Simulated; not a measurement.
The same path of C₂H₃N (6 atoms, charge 0, multiplicity 1) was run twice with different band settings. Lost on the way: C1–H4. Made: C2–H4.

Level of theory: UKS PBE-D4/def2-SVP.

Relaxed end points:

```xyz
6
Properties=species:S:1:pos:R:3
C -0.699 -0.207 -0.190
C 0.559 -0.217 -0.482
N 0.136 0.849 0.518
H -1.755 -0.465 -0.306
H 1.452 -0.488 -1.050
H 0.351 0.464 1.464
```

```xyz
6
Properties=species:S:1:pos:R:3
C -0.213 -0.982 0.781
C -0.053 -0.189 -0.588
N 0.099 0.275 0.752
H -0.963 0.099 -1.145
H 0.856 -0.350 -1.195
H 0.315 1.083 1.348
```

Common settings: spring 5.0 eV/Å²; optimiser quadratic models (default); start path through a guess of the saddle point; force threshold 0.05 eV/Å; iteration limit 60; end points relaxed.

| run | movable images | climbing image |
| --- | --- | --- |
| 1 | 5 | yes |
| 2 | 2 | no |

What does each run give, and how far can it be trusted?

Run 1: converged after 14 iterations, highest image 2.094 eV above the first end. A vibrational analysis at the climbing image gives one clearly imaginary mode, 1035i cm⁻¹: a first-order saddle point.
Run 2: converged after 10 iterations, highest image 1.226 eV above the first end. Neighbouring images differ by up to 1.5 eV, so the band resolves the path poorly. No image climbed, so the highest image needn't sit at the top of the path. A band with more images between the same ends climbed to 2.09 eV, so this one has probably stepped over the top. So few images can step over the top or miss a turn of the path.
The orbitals were unrestricted but ended closed-shell.

Wall time of the runs: PBE-D4/def2-SVP relaxation (2 runs, 6 atoms), 33 to 43 s each; PBE-D4/def2-SVP vibrational analysis, 69 s; PBE-D4/def2-SVP path search (2 runs, 6 atoms), 72 s to 3.8 min each. They ran on one thread of Intel Xeon at 2.5 GHz (Skylake/Cascade Lake). Launch command: `dft run input.yaml --threads 1 --pin off --max-ram 2048MiB --backend cpu --events-out ev --progress --plain --runs-dir out`. This isn't a like-for-like benchmark. The hosts were shared, and the program was a development build.
